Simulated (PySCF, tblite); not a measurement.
# C4H8O: protonation, part 2 of 4

tblite 0.8.0 and PySCF 2.14.0. Atoms count from 0. The steps go on from the part before.

## 9. Single point (C₄H₉O+): PBE0-D3(BJ)/def2-TZVP

Geometry: PBE0-D3(BJ)/def2-SVP.

Job settings and geometry (Å):

```
{"job": {"kind": "sp", "xc": "PBE0", "basis": "def2-TZVP", "d3": "d3bj", "grid": 2}, "charge": 1, "multiplicity": 1}
C     -1.810946    -0.053872     0.815647
C     -0.406046    -0.528832     0.498179
C      0.564954     0.518742     0.141266
C      1.915954     0.225044    -0.342438
O      0.251613     1.746179     0.230710
H     -2.437688    -0.908095     1.104457
H     -1.835728     0.639879     1.673388
H     -2.297513     0.413790    -0.055200
H     -0.374740    -1.281286    -0.312488
H      0.060858    -1.064378     1.351181
H      2.242179    -0.785045    -0.066487
H      1.874016     0.277257    -1.448677
H      2.630394     0.994186    -0.015924
H     -0.673716     1.876489     0.525746
```

Log:

```text
coarse grid: 11016 points
cycle   1  E = -232.5607355776  dE =  8.051e-01  |g| = 6.011e-01  |ddm| = 2.532e+00
cycle   2  E = -232.4740010113  dE =  8.673e-02  |g| = 9.312e-01  |ddm| = 9.376e-01
cycle   3  E = -232.6299063731  dE = -1.559e-01  |g| = 1.283e-01  |ddm| = 5.303e-01
cycle   4  E = -232.6330249862  dE = -3.119e-03  |g| = 4.286e-02  |ddm| = 1.031e-01
cycle   5  E = -232.6333969089  dE = -3.719e-04  |g| = 8.036e-03  |ddm| = 3.254e-02
cycle   6  E = -232.6334102992  dE = -1.339e-05  |g| = 2.210e-03  |ddm| = 7.184e-03
cycle   7  E = -232.6334113929  dE = -1.094e-06  |g| = 3.590e-04  |ddm| = 1.723e-03
final grid: 104392 points
cycle   8  E = -232.6206906957  dE = -6.334e-05  |g| = 8.849e-03  |ddm| = 6.007e-02
cycle   9  E = -232.6206732441  dE =  1.745e-05  |g| = 1.306e-02  |ddm| = 1.201e-02
cycle  10  E = -232.6207064036  dE = -3.316e-05  |g| = 1.864e-03  |ddm| = 7.715e-03
cycle  11  E = -232.6207070416  dE = -6.381e-07  |g| = 1.703e-04  |ddm| = 1.111e-03
cycle  12  E = -232.6207070485  dE = -6.871e-09  |g| = 5.079e-05  |ddm| = 1.616e-04
converged SCF energy = -232.6207070485
```

It took 8.1 s on 1 thread of Arm Neoverse V1, shared host; peak memory 0.63 GiB.

## 10. Single point (C4H8O): PBE0-D3(BJ)/def2-TZVP in acetonitrile

Geometry: PBE0-D3(BJ)/def2-SVP.

Job settings and geometry (Å):

```
{"job": {"kind": "sp", "xc": "PBE0", "basis": "def2-TZVP", "d3": "d3bj", "grid": 2, "solvent": "acetonitrile"}, "charge": 0, "multiplicity": 1}
C     -1.846548    -0.139527     0.748374
C     -0.409881    -0.546371     0.491885
C      0.478746     0.606420     0.070095
C      1.888944     0.254674    -0.339305
O      0.077808     1.745312     0.056319
H     -2.448296    -0.996667     1.083179
H     -1.898017     0.645347     1.516078
H     -2.306885     0.272378    -0.161397
H     -0.336723    -1.335842    -0.277288
H      0.048772    -0.992353     1.393687
H      2.362562    -0.419639     0.390411
H      1.868549    -0.278965    -1.303555
H      2.482041     1.170958    -0.450339
```

Log:

```text
final grid: 99016 points
cycle   1  E = -232.2966043476  dE = -8.667e-04  |g| = 5.957e-02  |ddm| = 3.089e-01
cycle   2  E = -232.2949380856  dE =  1.666e-03  |g| = 1.152e-01  |ddm| = 1.770e-01
cycle   3  E = -232.2972833120  dE = -2.345e-03  |g| = 3.486e-03  |ddm| = 1.087e-01
cycle   4  E = -232.2972862034  dE = -2.891e-06  |g| = 1.495e-03  |ddm| = 5.386e-03
cycle   5  E = -232.2972867583  dE = -5.549e-07  |g| = 4.333e-04  |ddm| = 2.475e-03
cycle   6  E = -232.2972868030  dE = -4.468e-08  |g| = 8.173e-05  |ddm| = 5.029e-04
cycle   7  E = -232.2972868043  dE = -1.307e-09  |g| = 2.753e-05  |ddm| = 8.608e-05
converged SCF energy = -232.2972868043
```

Run time: 7.8 s. Hardware: 1 thread of Arm Neoverse V1, shared host; peak memory 0.73 GiB.

## 11. Single point (C₄H₉O+): PBE0-D3(BJ)/def2-TZVP in acetonitrile

Geometry: PBE0-D3(BJ)/def2-SVP.

Job settings and geometry (Å):

```
{"job": {"kind": "sp", "xc": "PBE0", "basis": "def2-TZVP", "d3": "d3bj", "grid": 2, "solvent": "acetonitrile"}, "charge": 1, "multiplicity": 1}
C     -1.810946    -0.053872     0.815647
C     -0.406046    -0.528832     0.498179
C      0.564954     0.518742     0.141266
C      1.915954     0.225044    -0.342438
O      0.251613     1.746179     0.230710
H     -2.437688    -0.908095     1.104457
H     -1.835728     0.639879     1.673388
H     -2.297513     0.413790    -0.055200
H     -0.374740    -1.281286    -0.312488
H      0.060858    -1.064378     1.351181
H      2.242179    -0.785045    -0.066487
H      1.874016     0.277257    -1.448677
H      2.630394     0.994186    -0.015924
H     -0.673716     1.876489     0.525746
```

Log:

```text
final grid: 104392 points
cycle   1  E = -232.7151110388  dE = -8.671e-04  |g| = 2.804e-02  |ddm| = 2.729e-01
cycle   2  E = -232.7150252335  dE =  8.581e-05  |g| = 3.659e-02  |ddm| = 4.406e-02
cycle   3  E = -232.7152955040  dE = -2.703e-04  |g| = 6.404e-03  |ddm| = 2.066e-02
cycle   4  E = -232.7153024722  dE = -6.968e-06  |g| = 1.411e-03  |ddm| = 4.183e-03
cycle   5  E = -232.7153028702  dE = -3.979e-07  |g| = 2.972e-04  |ddm| = 1.418e-03
cycle   6  E = -232.7153028904  dE = -2.027e-08  |g| = 6.612e-05  |ddm| = 4.403e-04
cycle   7  E = -232.7153028914  dE = -1.013e-09  |g| = 1.775e-05  |ddm| = 5.875e-05
converged SCF energy = -232.7153028914
```

Wall time 8.7 s (1 thread of Arm Neoverse V1, shared host); peak memory 0.74 GiB.

## 12. Protonation: PBE0-D3(BJ)/def2-TZVP

This step combines the energies above: geometries from PBE0-D3(BJ)/def2-SVP, zero-point and thermal terms from GFN2-xTB.

Job settings and geometry (Å):

```
{"job": {"kind": "pa", "geom": {"xc": "PBE0", "basis": "def2-SVP", "d3": "d3bj", "grid": 1}, "level": {"xc": "PBE0", "basis": "def2-TZVP", "d3": "d3bj", "solvents": ["acetonitrile"]}}, "charge": 0, "multiplicity": 1}
C     -1.846548    -0.139527     0.748374
C     -0.409881    -0.546371     0.491885
C      0.478746     0.606420     0.070095
C      1.888944     0.254674    -0.339305
O      0.077808     1.745312     0.056319
H     -2.448296    -0.996667     1.083179
H     -1.898017     0.645347     1.516078
H     -2.306885     0.272378    -0.161397
H     -0.336723    -1.335842    -0.277288
H      0.048772    -0.992353     1.393687
H      2.362562    -0.419639     0.390411
H      1.868549    -0.278965    -1.303555
H      2.482041     1.170958    -0.450339
```

Output (the driver's rows laid out field by field):

```text
protonation site by site, PBE0-D3(BJ)/def2-TZVP // PBE0-D3(BJ)/def2-SVP

row 1
  formula                 C4H9O
  charge                  1
  multiplicity            1
  smiles                  CCC(C)=[OH+]
  kept                    yes
  pieces                  1
  point_group             C1
  atom                    4
  element                 O
  electronic              871.18
  enthalpy                851.39
  free_energy             818.25
  solution                acetonitrile 1044.57
  share_gas               1.0
  share_solution          acetonitrile 1.0
```

It took 80 s on 1 thread of Arm Neoverse V1, shared host; peak memory 0.74 GiB.

Energy given off on adding a proton (kJ/mol, gas phase, 298 K for the thermal columns):

```tsv
site	product	electronic	enthalpy	free energy
O4	CCC(C)=[OH+]	871.2	851.4	818.2
```

Free energies in a continuum (kJ/mol, same sign; the bare proton is left unsolvated, so these are no solution acidities or basicities): acetonitrile: O4 1044.6.

## 13. Single point (C₄H₈O): CAM-B3LYP-D3(BJ)/def2-TZVP

Geometry: PBE0-D3(BJ)/def2-SVP.

The job, as its differences from that of step 12:

```diff
@@ -1,2 +1,2 @@
-{"job": {"kind": "pa", "geom": {"xc": "PBE0", "basis": "def2-SVP", "d3": "d3bj", "grid": 1}, "level": {"xc": "PBE0", "basis": "def2-TZVP", "d3": "d3bj", "solvents": ["acetonitrile"]}}, "charge": 0, "multiplicity": 1}
+{"job": {"kind": "sp", "xc": "CAM-B3LYP", "basis": "def2-TZVP", "d3": "d3bj", "grid": 2}, "charge": 0, "multiplicity": 1}
 C     -1.846548    -0.139527     0.748374
```

Log:

```text
coarse grid: 10392 points
cycle   1  E = -232.3075904242  dE =  5.746e-01  |g| = 8.484e-01  |ddm| = 2.510e+00
cycle   2  E = -232.0617396725  dE =  2.459e-01  |g| = 1.473e+00  |ddm| = 3.832e+00
cycle   3  E = -232.4496601418  dE = -3.879e-01  |g| = 9.126e-02  |ddm| = 3.032e+00
cycle   4  E = -232.4513108586  dE = -1.651e-03  |g| = 4.500e-02  |ddm| = 1.203e-01
cycle   5  E = -232.4517784974  dE = -4.676e-04  |g| = 6.323e-03  |ddm| = 4.413e-02
cycle   6  E = -232.4517888619  dE = -1.036e-05  |g| = 2.315e-03  |ddm| = 1.643e-02
cycle   7  E = -232.4517902522  dE = -1.390e-06  |g| = 9.242e-04  |ddm| = 7.726e-03
final grid: 99016 points
cycle   8  E = -232.4476788702  dE = -3.566e-05  |g| = 3.989e-03  |ddm| = 3.340e-02
cycle   9  E = -232.4476782670  dE =  6.032e-07  |g| = 4.534e-03  |ddm| = 5.793e-03
cycle  10  E = -232.4476822740  dE = -4.007e-06  |g| = 1.043e-03  |ddm| = 3.359e-03
cycle  11  E = -232.4476824487  dE = -1.747e-07  |g| = 1.824e-04  |ddm| = 1.109e-03
cycle  12  E = -232.4476824558  dE = -7.124e-09  |g| = 2.278e-05  |ddm| = 4.029e-04
converged SCF energy = -232.4476824558
```

Wall time 9.3 s (1 thread of Arm Neoverse V1, shared host); peak memory 0.68 GiB.

## 14. Single point (C₄H₉O+): CAM-B3LYP-D3(BJ)/def2-TZVP

Geometry: PBE0-D3(BJ)/def2-SVP.

Job settings and geometry (Å):

```
{"job": {"kind": "sp", "xc": "CAM-B3LYP", "basis": "def2-TZVP", "d3": "d3bj", "grid": 2}, "charge": 1, "multiplicity": 1}
C     -1.810946    -0.053872     0.815647
C     -0.406046    -0.528832     0.498179
C      0.564954     0.518742     0.141266
C      1.915954     0.225044    -0.342438
O      0.251613     1.746179     0.230710
H     -2.437688    -0.908095     1.104457
H     -1.835728     0.639879     1.673388
H     -2.297513     0.413790    -0.055200
H     -0.374740    -1.281286    -0.312488
H      0.060858    -1.064378     1.351181
H      2.242179    -0.785045    -0.066487
H      1.874016     0.277257    -1.448677
H      2.630394     0.994186    -0.015924
H     -0.673716     1.876489     0.525746
```

Log:

```text
coarse grid: 11016 points
cycle   1  E = -232.7002308215  dE =  9.535e-01  |g| = 6.265e-01  |ddm| = 2.533e+00
cycle   2  E = -232.6635844956  dE =  3.665e-02  |g| = 8.237e-01  |ddm| = 9.091e-01
cycle   3  E = -232.7798545256  dE = -1.163e-01  |g| = 9.024e-02  |ddm| = 4.324e-01
cycle   4  E = -232.7811632148  dE = -1.309e-03  |g| = 3.844e-02  |ddm| = 7.383e-02
cycle   5  E = -232.7814531415  dE = -2.899e-04  |g| = 5.303e-03  |ddm| = 3.480e-02
cycle   6  E = -232.7814596043  dE = -6.463e-06  |g| = 1.208e-03  |ddm| = 7.211e-03
final grid: 104392 points
cycle   7  E = -232.7743767440  dE = -4.760e-05  |g| = 3.716e-03  |ddm| = 4.258e-02
cycle   8  E = -232.7743778393  dE = -1.095e-06  |g| = 2.996e-03  |ddm| = 4.642e-03
cycle   9  E = -232.7743798780  dE = -2.039e-06  |g| = 4.458e-04  |ddm| = 2.037e-03
cycle  10  E = -232.7743798998  dE = -2.189e-08  |g| = 3.013e-04  |ddm| = 4.121e-04
cycle  11  E = -232.7743799152  dE = -1.533e-08  |g| = 4.339e-05  |ddm| = 1.836e-04
cycle  12  E = -232.7743799156  dE = -4.013e-10  |g| = 1.323e-05  |ddm| = 4.363e-05
converged SCF energy = -232.7743799156
```

Wall time 11 s (1 thread of Arm Neoverse V1, shared host); peak memory 0.73 GiB.

## 15. Protonation: CAM-B3LYP-D3(BJ)/def2-TZVP

This step combines the energies above: geometries from PBE0-D3(BJ)/def2-SVP, zero-point and thermal terms from GFN2-xTB.

Job settings and geometry (Å):

```
{"job": {"kind": "pa", "geom": {"xc": "PBE0", "basis": "def2-SVP", "d3": "d3bj", "grid": 1}, "level": {"xc": "CAM-B3LYP", "basis": "def2-TZVP", "d3": "d3bj"}}, "charge": 0, "multiplicity": 1}
C     -1.846548    -0.139527     0.748374
C     -0.409881    -0.546371     0.491885
C      0.478746     0.606420     0.070095
C      1.888944     0.254674    -0.339305
O      0.077808     1.745312     0.056319
H     -2.448296    -0.996667     1.083179
H     -1.898017     0.645347     1.516078
H     -2.306885     0.272378    -0.161397
H     -0.336723    -1.335842    -0.277288
H      0.048772    -0.992353     1.393687
H      2.362562    -0.419639     0.390411
H      1.868549    -0.278965    -1.303555
H      2.482041     1.170958    -0.450339
```

Output (the driver's rows laid out field by field):

```text
protonation site by site, CAM-B3LYP-D3(BJ)/def2-TZVP // PBE0-D3(BJ)/def2-SVP

row 1
  formula                 C4H9O
  charge                  1
  multiplicity            1
  smiles                  CCC(C)=[OH+]
  kept                    yes
  pieces                  1
  point_group             C1
  atom                    4
  element                 O
  electronic              857.74
  enthalpy                837.95
  free_energy             804.82
  share_gas               1.0
```

Run time: 20 s. Hardware: 1 thread of Arm Neoverse V1, shared host; peak memory 0.73 GiB.

Energy given off on adding a proton (kJ/mol, gas phase, 298 K for the thermal columns):

```tsv
site	product	electronic	enthalpy	free energy
O4	CCC(C)=[OH+]	857.7	838.0	804.8
```

## 16. Single point (C4H8O): TPSS-D3(BJ)/def2-TZVP

Geometry: PBE0-D3(BJ)/def2-SVP.

The job, as its differences from that of step 15:

```diff
@@ -1,2 +1,2 @@
-{"job": {"kind": "pa", "geom": {"xc": "PBE0", "basis": "def2-SVP", "d3": "d3bj", "grid": 1}, "level": {"xc": "CAM-B3LYP", "basis": "def2-TZVP", "d3": "d3bj"}}, "charge": 0, "multiplicity": 1}
+{"job": {"kind": "sp", "xc": "TPSS", "basis": "def2-TZVP", "d3": "d3bj", "grid": 3}, "charge": 0, "multiplicity": 1}
 C     -1.846548    -0.139527     0.748374
```

Log:

```text
coarse grid: 45680 points
cycle   1  E = -232.4298303633  dE =  3.485e-01  |g| = 9.270e-01  |ddm| = 2.543e+00
cycle   2  E = -231.4616731260  dE =  9.682e-01  |g| = 2.270e+00  |ddm| = 2.028e+01
cycle   3  E = -232.5720190301  dE = -1.110e+00  |g| = 3.689e-01  |ddm| = 1.967e+01
cycle   4  E = -232.6018264471  dE = -2.981e-02  |g| = 1.164e-01  |ddm| = 3.427e-01
cycle   5  E = -232.6048845085  dE = -3.058e-03  |g| = 2.194e-02  |ddm| = 1.160e-01
cycle   6  E = -232.6049948870  dE = -1.104e-04  |g| = 8.242e-03  |ddm| = 3.114e-02
cycle   7  E = -232.6050105185  dE = -1.563e-05  |g| = 1.612e-03  |ddm| = 7.324e-03
cycle   8  E = -232.6050111189  dE = -6.004e-07  |g| = 2.832e-04  |ddm| = 2.211e-03
final grid: 149024 points
cycle   9  E = -232.6050670759  dE = -1.402e-07  |g| = 3.467e-04  |ddm| = 4.717e-03
cycle  10  E = -232.6050670567  dE =  1.918e-08  |g| = 4.470e-04  |ddm| = 7.947e-04
cycle  11  E = -232.6050671070  dE = -5.029e-08  |g| = 6.079e-05  |ddm| = 4.560e-04
cycle  12  E = -232.6050671078  dE = -8.153e-10  |g| = 2.413e-05  |ddm| = 8.015e-05
converged SCF energy = -232.6050671078
```

Run time: 28 s. Hardware: 1 thread of Arm Neoverse V1, shared host; peak memory 0.5 GiB.

## 17. Single point (C₄H₉O+): TPSS-D3(BJ)/def2-TZVP

Geometry: PBE0-D3(BJ)/def2-SVP.

Job settings and geometry (Å):

```
{"job": {"kind": "sp", "xc": "TPSS", "basis": "def2-TZVP", "d3": "d3bj", "grid": 3}, "charge": 1, "multiplicity": 1}
C     -1.810946    -0.053872     0.815647
C     -0.406046    -0.528832     0.498179
C      0.564954     0.518742     0.141266
C      1.915954     0.225044    -0.342438
O      0.251613     1.746179     0.230710
H     -2.437688    -0.908095     1.104457
H     -1.835728     0.639879     1.673388
H     -2.297513     0.413790    -0.055200
H     -0.374740    -1.281286    -0.312488
H      0.060858    -1.064378     1.351181
H      2.242179    -0.785045    -0.066487
H      1.874016     0.277257    -1.448677
H      2.630394     0.994186    -0.015924
H     -0.673716     1.876489     0.525746
```

Log:

```text
coarse grid: 48152 points
cycle   1  E = -232.8366804508  dE =  6.402e-01  |g| = 7.134e-01  |ddm| = 2.584e+00
cycle   2  E = -232.5573045843  dE =  2.794e-01  |g| = 1.403e+00  |ddm| = 1.268e+00
cycle   3  E = -232.9188061665  dE = -3.615e-01  |g| = 2.791e-01  |ddm| = 9.009e-01
cycle   4  E = -232.9358780783  dE = -1.707e-02  |g| = 7.044e-02  |ddm| = 2.270e-01
cycle   5  E = -232.9368297931  dE = -9.517e-04  |g| = 2.271e-02  |ddm| = 5.461e-02
cycle   6  E = -232.9369433595  dE = -1.136e-04  |g| = 6.630e-03  |ddm| = 2.146e-02
cycle   7  E = -232.9369542533  dE = -1.089e-05  |g| = 1.016e-03  |ddm| = 5.501e-03
cycle   8  E = -232.9369544721  dE = -2.187e-07  |g| = 2.306e-04  |ddm| = 1.001e-03
final grid: 158832 points
cycle   9  E = -232.9370545755  dE = -1.416e-07  |g| = 3.193e-04  |ddm| = 5.467e-03
cycle  10  E = -232.9370545322  dE =  4.332e-08  |g| = 5.402e-04  |ddm| = 6.765e-04
cycle  11  E = -232.9370545997  dE = -6.748e-08  |g| = 1.287e-04  |ddm| = 4.122e-04
cycle  12  E = -232.9370546025  dE = -2.866e-09  |g| = 2.319e-05  |ddm| = 9.129e-05
converged SCF energy = -232.9370546025
```

Run time: 31 s. Hardware: 1 thread of Arm Neoverse V1, shared host; peak memory 0.5 GiB.

## 18. Protonation: TPSS-D3(BJ)/def2-TZVP

This step combines the energies above: geometries from PBE0-D3(BJ)/def2-SVP, zero-point and thermal terms from GFN2-xTB.

Job settings and geometry (Å):

```
{"job": {"kind": "pa", "geom": {"xc": "PBE0", "basis": "def2-SVP", "d3": "d3bj", "grid": 1}, "level": {"xc": "TPSS", "basis": "def2-TZVP", "d3": "d3bj", "grid": 3}}, "charge": 0, "multiplicity": 1}
C     -1.846548    -0.139527     0.748374
C     -0.409881    -0.546371     0.491885
C      0.478746     0.606420     0.070095
C      1.888944     0.254674    -0.339305
O      0.077808     1.745312     0.056319
H     -2.448296    -0.996667     1.083179
H     -1.898017     0.645347     1.516078
H     -2.306885     0.272378    -0.161397
H     -0.336723    -1.335842    -0.277288
H      0.048772    -0.992353     1.393687
H      2.362562    -0.419639     0.390411
H      1.868549    -0.278965    -1.303555
H      2.482041     1.170958    -0.450339
```

Output (the driver's rows laid out field by field):

```text
protonation site by site, TPSS-D3(BJ)/def2-TZVP // PBE0-D3(BJ)/def2-SVP

row 1
  formula                 C4H9O
  charge                  1
  multiplicity            1
  smiles                  CCC(C)=[OH+]
  kept                    yes
  pieces                  1
  point_group             C1
  atom                    4
  element                 O
  electronic              871.63
  enthalpy                851.84
  free_energy             818.7
  share_gas               1.0
```

Run time: 59 s. Hardware: 1 thread of Arm Neoverse V1, shared host; peak memory 0.5 GiB.

Energy given off on adding a proton (kJ/mol, gas phase, 298 K for the thermal columns):

```tsv
site	product	electronic	enthalpy	free energy
O4	CCC(C)=[OH+]	871.6	851.8	818.7
```

## 19. Single point (C₄H₈O): PBE0-D3(BJ)/ma-def2-SVP

Geometry: PBE0-D3(BJ)/def2-SVP.

The job, as its differences from that of step 18:

```diff
@@ -1,2 +1,2 @@
-{"job": {"kind": "pa", "geom": {"xc": "PBE0", "basis": "def2-SVP", "d3": "d3bj", "grid": 1}, "level": {"xc": "TPSS", "basis": "def2-TZVP", "d3": "d3bj", "grid": 3}}, "charge": 0, "multiplicity": 1}
+{"job": {"kind": "sp", "xc": "PBE0", "basis": "ma-def2-SVP", "d3": "d3bj", "grid": 2}, "charge": 0, "multiplicity": 1}
 C     -1.846548    -0.139527     0.748374
```

Log:

```text
coarse grid: 10392 points
cycle   1  E = -231.8768467446  dE =  4.327e-01  |g| = 7.512e-01  |ddm| = 3.802e+00
cycle   2  E = -231.5081232497  dE =  3.687e-01  |g| = 1.553e+00  |ddm| = 4.232e+00
cycle   3  E = -231.9947786864  dE = -4.867e-01  |g| = 1.467e-01  |ddm| = 3.639e+00
cycle   4  E = -231.9997335688  dE = -4.955e-03  |g| = 4.822e-02  |ddm| = 1.946e-01
cycle   5  E = -232.0002868784  dE = -5.533e-04  |g| = 6.501e-03  |ddm| = 6.356e-02
cycle   6  E = -232.0002949002  dE = -8.022e-06  |g| = 2.676e-03  |ddm| = 1.076e-02
final grid: 99016 points
cycle   7  E = -232.0406724294  dE = -1.587e-06  |g| = 1.329e-02  |ddm| = 4.852e-02
cycle   8  E = -232.0405789789  dE =  9.345e-05  |g| = 2.553e-02  |ddm| = 4.000e-02
cycle   9  E = -232.0407082392  dE = -1.293e-04  |g| = 2.274e-03  |ddm| = 2.841e-02
cycle  10  E = -232.0407094467  dE = -1.208e-06  |g| = 1.040e-04  |ddm| = 2.491e-03
cycle  11  E = -232.0407094488  dE = -2.053e-09  |g| = 5.511e-05  |ddm| = 2.690e-04
converged SCF energy = -232.0407094488
```

It took 3.8 s on 1 thread of Arm Neoverse V1, shared host; peak memory 0.55 GiB.

## 20. Single point (C4H9O+): PBE0-D3(BJ)/ma-def2-SVP

Geometry: PBE0-D3(BJ)/def2-SVP.

Job settings and geometry (Å):

```
{"job": {"kind": "sp", "xc": "PBE0", "basis": "ma-def2-SVP", "d3": "d3bj", "grid": 2}, "charge": 1, "multiplicity": 1}
C     -1.810946    -0.053872     0.815647
C     -0.406046    -0.528832     0.498179
C      0.564954     0.518742     0.141266
C      1.915954     0.225044    -0.342438
O      0.251613     1.746179     0.230710
H     -2.437688    -0.908095     1.104457
H     -1.835728     0.639879     1.673388
H     -2.297513     0.413790    -0.055200
H     -0.374740    -1.281286    -0.312488
H      0.060858    -1.064378     1.351181
H      2.242179    -0.785045    -0.066487
H      1.874016     0.277257    -1.448677
H      2.630394     0.994186    -0.015924
H     -0.673716     1.876489     0.525746
```

Log:

```text
coarse grid: 11016 points
cycle   1  E = -232.2639798818  dE =  7.861e-01  |g| = 5.574e-01  |ddm| = 3.959e+00
cycle   2  E = -232.1903821697  dE =  7.360e-02  |g| = 8.490e-01  |ddm| = 1.450e+00
cycle   3  E = -232.3285289993  dE = -1.381e-01  |g| = 1.185e-01  |ddm| = 7.867e-01
cycle   4  E = -232.3313084141  dE = -2.779e-03  |g| = 3.796e-02  |ddm| = 1.610e-01
cycle   5  E = -232.3316238181  dE = -3.154e-04  |g| = 6.159e-03  |ddm| = 4.458e-02
cycle   6  E = -232.3316319621  dE = -8.144e-06  |g| = 1.830e-03  |ddm| = 1.117e-02
final grid: 104392 points
cycle   7  E = -232.3690654573  dE = -2.222e-05  |g| = 8.770e-03  |ddm| = 5.312e-02
cycle   8  E = -232.3690421518  dE =  2.331e-05  |g| = 1.401e-02  |ddm| = 1.985e-02
cycle   9  E = -232.3690814770  dE = -3.933e-05  |g| = 1.329e-03  |ddm| = 1.273e-02
cycle  10  E = -232.3690818596  dE = -3.826e-07  |g| = 1.019e-04  |ddm| = 1.207e-03
cycle  11  E = -232.3690818617  dE = -2.123e-09  |g| = 5.550e-05  |ddm| = 2.365e-04
converged SCF energy = -232.3690818617
```

It took 4.2 s on 1 thread of Arm Neoverse V1, shared host; peak memory 0.56 GiB.

(Continued in part 3 of 4.)
